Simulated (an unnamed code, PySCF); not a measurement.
System: AlF3 (charge 0, triplet). 
Geometry from a B3LYP-D3(BJ)/def2-TZVP (unnamed code) optimisation:
```
Al
F 1 1.6544
F 1 1.8128 2 110.85
F 1 1.8128 2 110.85 3 71.76
```
Charge 0, spin multiplicity 3.

Total electronic energies in hartree. Cores are frozen in MP2, double hybrids, RPA and coupled cluster. Open shells: UHF or UKS. Spin-orbit coupling is left out. No relativistic terms. 

In the largest basis the Hartree-Fock reference is not the lowest determinant (it is unstable), so HF and MP2 rows are strained.  The program attaches cautions to coupled-cluster runs of this state: other roots.

```
level                               program  energy (Eh)
---------------------------  --------------  -----------
RI-HF/cc-pV(T+d)Z                   unnamed   -540.38148
PBE/def2-TZVPD                      unnamed   -541.71548
BP86/def2-TZVPD                       PySCF   -542.14450
TPSS-D3(BJ)/def2-TZVPD        PySCF + dftd3   -542.16771
r2SCAN-D3(BJ)/def2-TZVPD    unnamed + dftd3   -541.98528
PBE0/6-31G*                         unnamed   -541.55083
PBE0/def2-SVP                       unnamed   -541.25376
PBE0-D3(BJ)/def2-TZVPD      unnamed + dftd3   -541.72203
PBE0-D4/def2-TZVP           unnamed + dftd4   -541.72023
PBE0/def2-TZVP                      unnamed   -541.71859
PBE0/def2-TZVPD                     unnamed   -541.72083
PBE0/def2-QZVPP                     unnamed   -541.74421
r2SCAN0-D4/def2-TZVPD       unnamed + dftd4   -541.92864
M06-2X/def2-TZVPD                     PySCF   -541.98985
HSE06-D3(BJ)/def2-TZVPD     unnamed + dftd3   -541.70400
B2GP-PLYP-D3(BJ)/def2-TZVPD  unnamed + dftd3   -541.76120
B2GP-PLYP/def2-TZVPD                unnamed   -541.75998
B2PLYP-D4/def2-TZVPD        unnamed + dftd4   -541.85198
RPA@PBE/cc-pV(T+d)Z                 unnamed   -541.57082
MP2/STO-3G                          unnamed   -533.13419
RI-MP2/cc-pV(T+d)Z                  unnamed   -541.16739
CCSD/cc-pV(T+d)Z                    unnamed   -541.18939
```

Totals of different functionals don't rank their quality; only differences between species are comparable.
